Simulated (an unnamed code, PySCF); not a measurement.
Species: 4-fluoro-1,3-dioxole, C₃H₃FO₂, net charge 0, singlet state. SMILES: C1=C(F)OCO1
Coordinates optimised at B3LYP-D3(BJ)/def2-TZVP (unnamed code):
```xyz
9

F      1.8074    -0.9228     0.0089
C      0.6831    -0.2434     0.0040
C      0.4343     1.0462     0.1720
O     -0.9358     1.2561    -0.0199
C     -1.4902    -0.0489     0.0660
O     -0.4372    -0.9683    -0.2724
H      1.0694     1.8915     0.3512
H     -1.8082    -0.2534     1.0981
H     -2.3064    -0.1575    -0.6433
```


Property: enthalpy of formation at 298 K (from the atomisation energy, B3LYP-D3(BJ)/def2-TZVP harmonic zero-point and thermal terms from PySCF, and the atoms' enthalpies of formation in the G2/97 table; no spin-orbit terms, and no core term in the frozen-core levels), in kcal/mol. Valence correlation only, unless marked. Open shells are spin-unrestricted. No spin-orbit coupling. No relativistic terms. The coupled-cluster limit lacks core correlation, which all-electron functionals hold. CBS(X,Y): correlation extrapolated as X^-3; Hartree-Fock from the larger set. [CCSD(T)-MP2]/basis is that difference in the basis named.

| level | program | enthalpy of formation at 298 K (kcal/mol) |
|---|---|---|
| HF/aug-cc-pVTZ | unnamed code | 221.7 |
| HF-D4/def2-TZVPD | PySCF + dftd4 | 207.0 |
| SVWN5/def2-TZVPD | unnamed code | -276.7 |
| r2SCAN-D4/def2-TZVPD | unnamed code + dftd4 | -91.4 |
| B3LYP/def2-TZVPD | unnamed code | -74.9 |
| PBE0-D3(BJ)/def2-TZVP | unnamed code + dftd3 | -95.0 |
| TPSSh/def2-TZVPD | PySCF | -76.4 |
| wB97X-V/def2-TZVPD | unnamed code | -87.6 |
| RPA@PBE/cc-pVQZ | unnamed code | -16.7 |
| SCS-MP2/cc-pVTZ | unnamed code | -72.5 |
| CCSD/STO-3G | unnamed code | 13.6 |
| CCSD/6-31G* | unnamed code | 5.3 |
| CCSD(T)/cc-pVTZ | unnamed code | -55.6 |
| CCSD(T) with core electrons/cc-pwCVTZ | unnamed code | -60.8 |
| RI-MP2/CBS(cc-pVTZ,cc-pVQZ)+[CCSD(T)-MP2]/cc-pVTZ | unnamed code | -83.9 |
